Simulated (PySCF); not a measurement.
**One shape, several levels: C2H7FNO+ (SMILES [NH3+]COCF)**

Aim: a comparison of 6 runs (HF/STO-3G, HF/3-21G, B3LYP/6-31G*, PBE0/def2-SVP, PBE/def2-SVPD, CCSD(T)/6-31G**) of C2H7FNO+. 

Program for the calculation: PySCF 2.14.0.

## (1) The structure to begin with

C2H7FNO+ has 12 atoms, charge +1, and is taken as a singlet. SMILES: `[NH3+]COCF`. The coordinates come from a GFN2-xTB relaxation. This is one conformer, not always the lowest.

Bond lengths: N1–C2 1.524 Å, C2–O3 1.374 Å, O3–C4 1.391 Å, C4–F5 1.376 Å, N1–H6 1.036 Å, N1–H7 1.027 Å, N1–H8 1.031 Å, C2–H9 1.099 Å, C2–H10 1.094 Å, C4–H11 1.099 Å, C4–H12 1.092 Å. Some angles: N1–C2–O3 109.1°, C2–O3–C4 116.1°, O3–C4–F5 108.5°, N1–C2–H9 107.7°, N1–C2–H10 108.3°, O3–C2–H9 113.2°, O3–C2–H10 107.7°, C2–N1–H6 109.2°, C2–N1–H7 112.0°, C2–N1–H8 109.0°.

## (2) Energy and gradient at HF/STO-3G (run 1)

The input, mol.xyz:

```xyz
12
C2H7FNO
N     -0.875150     0.194090     1.146300
C      0.409280     0.688740     0.492950
O      1.048140    -0.371110    -0.103700
C      0.604290    -0.715630    -1.376070
F     -0.733220    -1.029000    -1.301270
H     -1.485390    -0.225730     0.421980
H     -1.378360     0.949200     1.627410
H     -0.643770    -0.549030     1.822000
H      0.139180     1.484650    -0.214950
H      1.066990     1.074090     1.277800
H      0.694710     0.105220    -2.100660
H      1.153300    -1.605490    -1.691800
```

The input, input.py:

```python
import pyscf.grad
from pyscf import gto, scf

mol = gto.Mole()
mol.atom = 'mol.xyz'
mol.verbose = 4
mol.charge = 1
mol.max_memory = 1860
mol.basis = 'sto-3g'
mol.build()

mf = scf.RHF(mol)
mf.conv_tol = 1e-10
mf.kernel()
if not mf.converged:
    mf = mf.newton().run(mf.mo_coeff, mf.mo_occ)

etot = mf.e_tot
print('E = %.10f Eh' % etot)
grad = mf.Gradients().kernel()
dip = mf.dip_moment()
pop, q = mf.mulliken_pop()
```

Started as:

```console
$ OMP_NUM_THREADS=1 python input.py
```

Log:

```text
PySCF version 2.14.0

[... 66 lines left out ...]
converged SCF energy = -304.330508337171
[... 13 lines left out ...]
WARN: System has nonzero charge 1; the dipole moment is origin-dependent.
[... 2 lines left out ...]
Dipole moment(X, Y, Z, Debye): -2.90246,  1.64675,  3.67105
[... 45 lines left out ...]
charge of   11H =      0.12545
```

It took 2.9 s on 1 thread of Intel Xeon at 2.70GHz, shared host; peak memory 0.12 GiB.

## (3) Energy and forces at HF/3-21G (run 2)

The input, input.py:

```python
import pyscf.grad
from pyscf import gto, scf

system = gto.M(
    atom='''
N   -0.875150   0.194090   1.146300
C    0.409280   0.688740   0.492950
O    1.048140  -0.371110  -0.103700
C    0.604290  -0.715630  -1.376070
F   -0.733220  -1.029000  -1.301270
H   -1.485390  -0.225730   0.421980
H   -1.378360   0.949200   1.627410
H   -0.643770  -0.549030   1.822000
H    0.139180   1.484650  -0.214950
H    1.066990   1.074090   1.277800
H    0.694710   0.105220  -2.100660
H    1.153300  -1.605490  -1.691800
''',
    charge=1,
    verbose=3,
    basis='3-21g',
    max_memory=1860,
)

myscf = scf.RHF(system)
myscf.conv_tol = 1e-10
myscf.kernel()
if not myscf.converged:
    myscf = myscf.newton().run(myscf.mo_coeff, myscf.mo_occ)

energy = myscf.e_tot
print('Final energy', energy)
grad = myscf.Gradients().kernel()
dip = myscf.dip_moment()
pop, q = myscf.mulliken_pop()
```

Started as:

```console
$ OMP_NUM_THREADS=1 python input.py
```

Log:

```text
converged SCF energy = -306.637236854503
Final energy -306.63723685450316
--------------- RHF gradients ---------------
         x                y                z
0 N     0.0180231379     0.0096036114    -0.0054219591
1 C    -0.0173456846    -0.0368225472    -0.0068498751
2 O    -0.0064252004     0.0075227085    -0.0054259490
[... 8 lines of this table left out ...]
11 H     0.0045359948    -0.0144007700    -0.0049185249
----------------------------------------------

WARN: System has nonzero charge 1; the dipole moment is origin-dependent.
Location of origin: [0. 0. 0.]

Dipole moment(X, Y, Z, Debye): -2.06988,  2.18347,  3.20454
[... 72 lines left out ...]
charge of   11H =      0.29054
```

It took 3.3 s on 1 thread of Intel Xeon at 2.70GHz, shared host; peak memory 0.13 GiB.

## (4) Energy and forces at B3LYP/6-31G(d) (Cartesian functions) (run 3)

The input, start.xyz:

```xyz
12
C2H7FNO
N     -0.875150     0.194090     1.146300
C      0.409280     0.688740     0.492950
O      1.048140    -0.371110    -0.103700
C      0.604290    -0.715630    -1.376070
F     -0.733220    -1.029000    -1.301270
H     -1.485390    -0.225730     0.421980
H     -1.378360     0.949200     1.627410
H     -0.643770    -0.549030     1.822000
H      0.139180     1.484650    -0.214950
H      1.066990     1.074090     1.277800
H      0.694710     0.105220    -2.100660
H      1.153300    -1.605490    -1.691800
```

The input, job.py:

```python
# [NH3+]COCF
import pyscf.grad
from pyscf import gto, dft

molecule = gto.M(
    atom='start.xyz',
    verbose=4,
    basis='6-31g*',
    cart=True,
    max_memory=1860,
    charge=1,
)

mf = dft.RKS(molecule)
mf.xc = 'b3lyp'
mf.conv_tol = 1e-10
mf.grids.level = 5
mf.kernel()
if not mf.converged:
    mf = mf.newton().run(mf.mo_coeff, mf.mo_occ)

e_final = mf.e_tot
print('Final energy', e_final)
grad = mf.Gradients().kernel()
mf.analyze()
```

Started as:

```console
$ OMP_NUM_THREADS=1 python job.py
```

Log:

```text
PySCF version 2.14.0

[... 83 lines left out ...]
converged SCF energy = -309.974084546773
[... 26 lines left out ...]
MO #5   energy= -10.4875896139047  occ= 2
[... 11 lines left out ...]
MO #17  energy= -0.635573705659827 occ= 2
[... 11 lines left out ...]
MO #29  energy= -0.0197456252464825 occ= 0
[... 11 lines left out ...]
MO #41  energy= 0.566452145077633  occ= 0
[... 11 lines left out ...]
MO #53  energy= 1.01442416482968   occ= 0
[... 11 lines left out ...]
MO #65  energy= 1.62860206908638   occ= 0
[... 11 lines left out ...]
MO #77  energy= 2.15423127735069   occ= 0
[... 11 lines left out ...]
MO #89  energy= 4.1845095420638    occ= 0
[... 105 lines left out ...]
WARN: System has nonzero charge 1; the dipole moment is origin-dependent.
Location of origin: [0. 0. 0.]

Dipole moment(X, Y, Z, Debye): -2.14383,  1.65817,  3.25785
```

Run time: 45 s. Hardware: 1 thread of Intel Xeon at 2.70GHz, shared host; peak memory 0.91 GiB.

Runs 4 to 5 aren't shown in full; the table further down has their settings and results.

## (5) A single-point energy at CCSD(T)/6-31G(d,p) (spherical functions) (run 6)

The input, run.py:

```python
# [NH3+]COCF
from pyscf import gto, cc

molecule = gto.M(
    atom='''
N     -1.653794     0.366777     2.166193
C      0.773427     1.301530     0.931540
O      1.980698    -0.701296    -0.195965
C      1.141943    -1.352345    -2.600395
F     -1.385585    -1.944528    -2.459044
H     -2.806980    -0.426568     0.797427
H     -2.604723     1.793728     3.075359
H     -1.216549    -1.037516     3.443081
H      0.263012     2.805582    -0.406197
H      2.016319     2.029736     2.414692
H      1.312812     0.198837    -3.969672
H      2.179421    -3.033936    -3.197039
''',
    charge=1,
    max_memory=1860,
    unit='bohr',
    spin=0,
    basis='6-31g**',
    verbose=4,
)

mf = molecule.RHF()
mf.conv_tol = 1e-10
mf.kernel()
if not mf.converged:
    mf = mf.newton().run(mf.mo_coeff, mf.mo_occ)

mycc = cc.CCSD(mf, frozen=5)
mycc.kernel()
e_t = mycc.ccsd_t()
e_tot = mycc.e_tot + e_t
print('Final energy', e_tot)
dip = mf.dip_moment()
pop, q = mf.mulliken_pop()
```

Started as:

```console
$ OMP_NUM_THREADS=1 python run.py
```

Log:

```text
PySCF version 2.14.0

[... 68 lines left out ...]
converged SCF energy = -308.329721037335
[... 12 lines left out ...]
Init t2, MP2 energy = -309.127699248343  E_corr(MP2) -0.797978211008493
[... 11 lines left out ...]
CCSD converged
[... 2 lines left out ...]
Final energy -309.1896059837061
[... 1 line left out ...]
WARN: System has nonzero charge 1; the dipole moment is origin-dependent.
[... 2 lines left out ...]
Dipole moment(X, Y, Z, Debye): -2.07785,  1.93671,  3.26766
[... 118 lines left out ...]
charge of   11H =      0.19273
```

It took 82 s on 1 thread of Intel Xeon at 2.70GHz, shared host; peak memory 0.88 GiB.

## (6) Overview of the runs

```
run                                  level  Cartesian functions  integration grid  energy (Eh)  HOMO energy (eV)  LUMO energy (eV)  HOMO–LUMO gap (eV)  wall time
  1                              HF/STO-3G                   no                 –  -304.330508            -15.78              6.79               22.57      2.9 s
  2                               HF/3-21G                   no                 –  -306.637237            -18.01              0.38               18.40      3.3 s
  3     B3LYP/6-31G* (Cartesian functions)                  yes                 5  -309.974085            -13.56             -4.40                9.17       45 s
  4                          PBE0/def2-SVP                   no                 5  -309.416947            -13.96             -4.35                9.61       48 s
  5                          PBE/def2-SVPD                   no                 5  -309.425875            -12.48             -5.63                6.84       95 s
  6  CCSD(T)/6-31G** (spherical functions)                   no                 –  -309.189606            -18.13             -0.40               17.74       82 s
```

## (7) Summary of results

```
                                          quantity          value
                               run 6: total energy  -309.18961 Eh
        run 6: HOMO energy (Hartree–Fock orbitals)      -18.13 eV
        run 6: LUMO energy (Hartree–Fock orbitals)       -0.40 eV
      run 6: HOMO–LUMO gap (Hartree–Fock orbitals)       17.74 eV
run 6: correlation energy (5 core orbitals frozen)     -859.9 mEh
                             run 6: (T) correction     -20.52 mEh
                              run 6: T1 diagnostic          0.011
```

Over runs 1, 2, 3, 4, 5 the HOMO–LUMO gap runs from 6.84 eV (PBE/def2-SVPD) to 22.57 eV (HF/STO-3G). The two ends differ in method and basis. Totals of different functionals can't be ranked against each other. In run 1 the basis is minimal, so the values are rough. All runs together took 4.6 min, the longest 95 s.
